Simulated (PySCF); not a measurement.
Isomers of C5H8, one conformer each. The calculation used core-valence-separated Tamm–Dancoff BHandHLYP/aug-pcX-1 (pcseg-1 on H) in PySCF, non-relativistic, gas phase, PBE0-D3(BJ)/def2-SVP geometry. No empirical shift is added; at this level the pattern usually sits a few eV under experiment.

P. `C(CC#C)C`
Q. `C#CC(C)C`

Main lines, eV (oscillator strength):
1. C K: 283.7 (0.232), 286.2 (0.053), 286.3 (0.069), 287.0 (0.033)
2. C K: 283.6 (0.072), 283.7 (0.116), 283.7 (0.044), 285.8 (0.015), 286.0 (0.029)
Listed: the first five lines at most of each edge with a tenth or more of its strongest line's intensity; roots within 0.03 eV on the same or equivalent atoms are summed. Only the lowest roots were sought, and the top ones are left out.

Question: Which spectrum belongs to which isomer?

Answer: 1 = Q, 2 = P.
- P: first C line listed at 283.6 eV, hole on the terminal alkyne carbon (1s→π*).
- Q: first C line listed at 283.7 eV, hole on the terminal alkyne carbon and alkyne carbon.

Question: What are the ground-state energies of the isomers at BHandHLYP/aug-pcX-1 (pcseg-1 on H), relative to the lowest?

Answer: P 2.3, Q 0.0 kJ/mol (electronic energies on these geometries, no dispersion or zero-point terms).

Run times: of two timed runs behind this (inputs of 13 atoms), the shorter took 19 s of wall time and the longer 32 s, on one thread (processor not recorded).
